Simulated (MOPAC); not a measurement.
# C3H3NO (isoxazole): PM6-D3H4

What is the vertical ionisation energy of C3H3NO (isoxazole) at PM6-D3H4? 

Program for the calculation: MOPAC 23.2.5.

1 further run of the same task is left out (set aside as unsound or not needed).

### Step 1. The structure to begin with

The species is C3H3NO (8 atoms), meant as a singlet with charge 0. As SMILES, `c1cnoc1`. Geometry: optimised at PM6-D3H4.

Bond lengths: C1–C2 1.452 Å, C2–N3 1.335 Å, N3–O4 1.383 Å, C1–C5 1.368 Å, O4–C5 1.400 Å, C1–H6 1.072 Å, C2–H7 1.081 Å, C5–H8 1.068 Å. Some angles: C1–C2–N3 109.6°, C2–C1–C5 104.8°, C2–N3–O4 108.4°, N3–O4–C5 107.9°, C1–C5–O4 109.4°, C1–C2–H7 126.4°, N3–C2–H7 124.0°, C2–C1–H6 125.8°, C5–C1–H6 129.5°, C1–C5–H8 136.5°.

### Step 2. The harmonic vibrations at PM6-D3H4

The input, c3h3no.mop:

```
FORCE THERMO PM6-D3H4 AUX(PRECISION=9) THREADS=1
C3H3NO frequencies

C -0.449358 1 0.324839 1 0.566264 1
C 0.968269 1 0.012223 1 0.595575 1
N 1.331081 1 -0.529743 1 -0.569543 1
O 0.216320 1 -0.596407 1 -1.385698 1
C -0.868234 1 -0.068628 1 -0.675710 1
H -1.009640 1 0.767786 1 1.365323 1
H 1.645902 1 0.182612 1 1.421033 1
H -1.788125 1 -0.071883 1 -1.218500 1
```

Launch:

```
mopac c3h3no.mop
```

c3h3no.out:

```text
MOPAC v23.2.5
PM6-D3H4 CALCULATION RESULTS
[...]
           Empirical Formula: C3 H3 N O  =     8 atoms
      MOLECULAR POINT GROUP   :   Cs
[...]
 DIPOLE           X         Y         Z       TOTAL
 POINT-CHG.    -1.571    -1.387     0.000     2.096
 HYBRID        -0.677    -0.177     0.000     0.699
 SUM           -2.248    -1.564     0.000     2.738
          GRADIENT NORM =   0.10142
[...]
          ZERO POINT ENERGY      33.857 KCAL/MOL
[...]
 FREQUENCY           503.56         C 1 -- C 5         +21.4% ( 79.8%)      0.0%
[...]
 FREQUENCY           550.80         C 2 -- N 3         +23.3% ( 76.9%)      0.0%
[...]
 FREQUENCY          1603.36         C 1 -- C 5         +22.3% ( 82.3%)    100.0%
[...]
 FREQUENCY          2760.94         C 2 -- H 7         +84.7% ( 94.7%)    100.0%
[...]
 FREQUENCY          2770.22         C 5 -- H 8         +78.0% ( 91.1%)    100.0%
[...]
 FREQUENCY          2795.48         C 1 -- H 6         +84.4% ( 94.2%)    100.0%
[...]
   TEMP. (K)   PARTITION FUNCTION   H.O.F.    ENTHALPY  HEAT CAPACITY ENTROPY
                                   KCAL/MOL   CAL/MOLE    CAL/K/MOL  CAL/K/MOL
 298.00  VIB.     0.1313D+01                   542.9480     6.7962     2.3626
         ROT.     0.4236D+05                   888.2803     2.9808    24.1526
         INT.     0.5561D+05                  1431.2283     9.7770    26.5152
         TRA.     0.5549D+27                  1480.4672     4.9680    38.6124
         TOT.                       22.923    2911.6955    14.7450    65.1276
 200.00  VIB.     0.1061D+01                   101.9844     2.3911     0.6268
         ROT.     0.2329D+05                   596.1613     2.9808    22.9639
[...]
           FORCE CONSTANT IN CARTESIAN COORDINATES (Millidynes/A)
    ATOM   CHEMICAL       X               Y               Z
   NUMBER   SYMBOL  FORCE CONSTANT  FORCE CONSTANT  FORCE CONSTANT
      1       C        8.351668       12.141903        2.005689
      2       C        8.510197       11.863512        2.188925
      3       N        7.438362        9.641842        1.153320
      4       O        5.920684        7.799669        1.077486
      5       C        9.055442       10.742414        1.958416
      6       H        1.931238        3.113105        0.346844
      7       H        1.897282        3.069466        0.376230
      8       H        3.316861        1.630197        0.335483
[...]
 * JOB ENDED NORMALLY *
[...]
```

Run time: 0.14 s. Hardware: 1 thread of Arm Neoverse N1, shared host.

### Step 3. The doublet cation: a single-point energy at PM6-D3H4

The input, input.mop:

```
1SCF DOUBLET DISP CHARGE=1 PM6-D3H4 AUX(PRECISION=9) THREADS=1
C3H3NO charge 1

C -0.449358 1 0.324839 1 0.566264 1
C 0.968269 1 0.012223 1 0.595575 1
N 1.331081 1 -0.529743 1 -0.569543 1
O 0.216320 1 -0.596407 1 -1.385698 1
C -0.868234 1 -0.068628 1 -0.675710 1
H -1.009640 1 0.767786 1 1.365323 1
H 1.645902 1 0.182612 1 1.421033 1
H -1.788125 1 -0.071883 1 -1.218500 1
```

Launch:

```
mopac input.mop
```

input.out:

```text
MOPAC v23.2.5
PM6-D3H4 CALCULATION RESULTS
[...]
           Empirical Formula: C3 H3 N O  =     8 atoms
      MOLECULAR POINT GROUP   :   Cs
[...]
     SCF FIELD WAS ACHIEVED
[...]
                              SUM =        259.34320 KCAL/MOL = FINAL HEAT OF FORMATION
          TOTAL ENERGY            =       -866.65272 EV
          ELECTRONIC ENERGY       =      -2777.41843 EV
          CORE-CORE REPULSION     =       1910.76571 EV
          COSMO AREA              =         97.32 SQUARE ANGSTROMS
          COSMO VOLUME            =         82.49 CUBIC ANGSTROMS
          IONIZATION POTENTIAL    =         17.838628 EV
          ALPHA SOMO LUMO (EV)    =        -17.936 -7.582
          BETA  SOMO LUMO (EV)    =        -17.839 -9.905
          NO. OF ALPHA ELECTRONS  =         13
          NO. OF BETA  ELECTRONS  =         12
          MOLECULAR WEIGHT        =         69.0628         POINT GROUP:  Cs
[...]
                             CARTESIAN COORDINATES
   1    C       -0.449358000     0.324839000     0.566264000
   2    C        0.968269000     0.012223000     0.595575000
   3    N        1.331081000    -0.529743000    -0.569543000
   4    O        0.216320000    -0.596407000    -1.385698000
   5    C       -0.868234000    -0.068628000    -0.675710000
   6    H       -1.009640000     0.767786000     1.365323000
   7    H        1.645902000     0.182612000     1.421033000
   8    H       -1.788125000    -0.071883000    -1.218500000
           Empirical Formula: C3 H3 N O  =     8 atoms
      MOLECULAR POINT GROUP   :   Cs
[...]
              NET ATOMIC CHARGES AND DIPOLE CONTRIBUTIONS
  ATOM NO.   TYPE          CHARGE      No. of ELECS.   s-Pop       p-Pop
    1          C          -0.024785        4.0248     1.16517     2.85961
    2          C          -0.126070        4.1261     1.15141     2.97466
    3          N           0.128612        4.8714     1.77136     3.10003
    4          O           0.049956        5.9500     1.90312     4.04693
    5          C           0.208197        3.7918     1.19689     2.59491
    6          H           0.248348        0.7517     0.75165
    7          H           0.268403        0.7316     0.73160
    8          H           0.247340        0.7527     0.75266
 DIPOLE           X         Y         Z       TOTAL
 POINT-CHG.    -2.899     1.375     1.806     3.681
 HYBRID        -0.676     0.195     0.104     0.711
 SUM           -3.574     1.570     1.910     4.346
[...]
                    (S**2)  =    0.834803
[...]
 * JOB ENDED NORMALLY *
[...]
```

It took 0.04 s on 1 thread of Arm Neoverse N1, shared host.

### Step 4. Outcome

Level: PM6-D3H4.

```
                                          quantity           value
                run 2, PM6-D3H4: heat of formation   22.9 kcal/mol
       run 2, PM6-D3H4: lowest harmonic wavenumber        504 cm⁻¹
      run 2, PM6-D3H4: highest harmonic wavenumber       2795 cm⁻¹
                run 2, PM6-D3H4: zero-point energy    141.7 kJ/mol
                      doublet cation: total energy    -31.84890 Eh
        doublet cation: HOMO energy (over α and β)       -17.84 eV
        doublet cation: LUMO energy (over α and β)        -9.90 eV
                 doublet cation: dispersion energy    -1.85 kJ/mol
                 doublet cation: heat of formation  259.3 kcal/mol
                              doublet cation: ⟨S²⟩           0.835
vertical ionisation energy (to the doublet cation)       10.252 eV
```

In words: The vertical ionisation energy comes to 10.25 eV (989 kJ/mol). All 18 modes (run 2, PM6-D3H4) are real, so the shape is a minimum at this level.
